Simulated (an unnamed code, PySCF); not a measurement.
Pulling on the Al1–H2 bond in AlH (multiplicity 1 held). Energies count from the point at 1.662 Å.


R- and RO- levels are restricted; in cc, def2 and unpolarised 6-31G sets they are followed outwards from rest. U- levels take the lowest unrestricted solution at each point, which mixes spins at long bonds. Full CI gives the lowest state of the spin. Left out are points that failed, MP2 points that dive below the minimum, coupled-cluster points behind a jump of the amplitudes or a sharp parting from full CI or MRCI, small-basis points behind a change of solution, and semi-empirical points at long bonds. Levels need not reach the same state.

Correlated levels freeze the cores. Rows in 6-31G* carry no dispersion term and start afresh at each structure (6-31G* with six Cartesian d functions).

Run with the unnamed code; PySCF for 6-31G* rows. Each number belongs to the level named beside it.

Energies in kcal/mol.

```
R (Å)  R-HF/6-31G*  R-SCS-MP2/cc-pV(T+d)Z  U-SCS-MP2/cc-pV(T+d)Z  FCI/cc-pV(T+d)Z
-----  -----------  ---------------------  ---------------------  ---------------
1.330         21.2                   19.1                   20.8             19.5
1.496          3.9                    3.3                    4.3              3.5
1.662          0.0                    0.0                    0.0              0.0
1.828          3.2                    3.2                    2.0              2.8
1.994         10.0                    9.6                    7.0              8.8
2.244         22.8                   21.7                   18.7             20.0
2.493         36.3                   34.3                   35.7             31.4
2.909         57.6                   53.5                   56.0             47.9
3.324         76.3                   69.3                   63.8             59.5
3.823         95.1                   83.6                   67.1             67.3
4.488        114.7                   95.5                   68.4             71.1
5.319        131.6                  100.0                   68.7             72.1
6.648     left out                   91.5                   68.8             72.2
```

Doubts at one or more of the structures used: a restricted determinant that unrestricted orbitals would lower (R-HF/6-31G*, R-SCS-MP2/cc-pV(T+d)Z); a spin-contaminated determinant (U-SCS-MP2/cc-pV(T+d)Z).
